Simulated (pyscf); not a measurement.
Two substitution routes of H₃C–CH₃ + Br• in the gas phase (doublet surface), leaving out H abstraction:
A. H₃C–CH₂–Br + H• (C–H broken; Br–C formed)
B. H₃C–Br + CH₃• (C–C broken; Br–C formed)

Structures and frequencies: ωB97X-D3(BJ)/def2-SVP in PySCF.

Problem. Rank the routes by free-energy barrier at 600 K, lowest first, for ωB97M-D3(BJ)/def2-TZVP energies (ideal gas, 1 atm, RRHO with modes under 100 cm⁻¹ raised to 100, one conformer, R ln 2 for rigid chiral ones).

Solution. B (217.6 kJ/mol), A (249.6 kJ/mol)

Route B is the fastest of these, ahead of the next by 32.0 kJ/mol. The most stable products are those of B (ΔG = +52.4 kJ/mol), so kinetics and thermodynamics agree. At 1200 K B is still the fastest. Only these routes are compared: the usual reaction of Br• with ethane is H abstraction to HBr + C₂H₅•, which is far easier than either. Each barrier is that of the saddle found, and lower ones may exist. Left out: orbital degeneracy and the spin-orbit lowering of Br, which is large for Br, Se, Te and I. Elements up to Kr have no core potential and no relativistic terms here.
